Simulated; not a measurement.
Stretching the N1–H2 bond in NH3 (SMILES N) (multiplicity 1 held, fragments rigid). Energies count from the point at 1.014 Å.
Geometry at that point (charge 0, multiplicity 1):
```xyz
4

N      0.000    -0.001     0.112
H     -0.586    -0.737    -0.265
H     -0.349     0.878    -0.252
H      0.932    -0.134    -0.265
```

Signs of static correlation in cc-pVDZ, with CASSCF(2,2), from runs.

| R (Å) | T1 of restricted CCSD | ⟨S²⟩ of UHF | largest double amplitude of restricted CCSD | weight of the CASSCF reference in MRCISD | CASSCF natural occupations |
|---|---|---|---|---|---|
| 0.811 | 0.005 | 0.000 | 0.037 | 0.948 | 1.99 0.01 |
| 0.912 | 0.005 | 0.000 | 0.046 | 0.948 | 1.99 0.01 |
| 1.014 | 0.005 | 0.000 | 0.049 | 0.947 | 1.98 0.02 |
| 1.115 | 0.006 | 0.000 | 0.049 | 0.947 | 1.97 0.03 |
| 1.216 | 0.007 | 0.000 | 0.046 | 0.946 | 1.96 0.04 |
| 1.368 | 0.009 | 0.000 | 0.056 | 0.946 | 1.93 0.07 |
| 1.520 | 0.013 | 0.216 | ? | 0.946 | 1.89 0.11 |
| 1.774 | 0.020 | 0.713 | 0.210 | 0.946 | 1.78 0.22 |
| 2.027 | 0.031 | 0.891 | 0.361 | 0.947 | 1.62 0.38 |
| 2.331 | ? | 0.965 | 0.521 | 0.948 | 1.42 0.58 |
| 2.737 | 0.060 | 0.996 | 0.685 | 0.949 | 1.23 0.77 |
| 3.243 | 0.068 | 1.005 | 0.814 | 0.949 | 1.10 0.90 |

Question: What belongs in the gaps?

Answer: 
- 1.520, largest double amplitude of restricted CCSD: 0.080
- 2.331, T1 of restricted CCSD: 0.045

Doubts at one or more of the structures used: a restricted determinant that unrestricted orbitals would lower (R-CCSD(T)/cc-pVDZ); other coupled-cluster roots lie near (R-CCSD(T)/cc-pVDZ); T1 above 0.05 (R-CCSD(T)/cc-pVDZ, U-CCSD(T)/cc-pVDZ); a spin-contaminated determinant (U-CCSD(T)/cc-pVDZ).
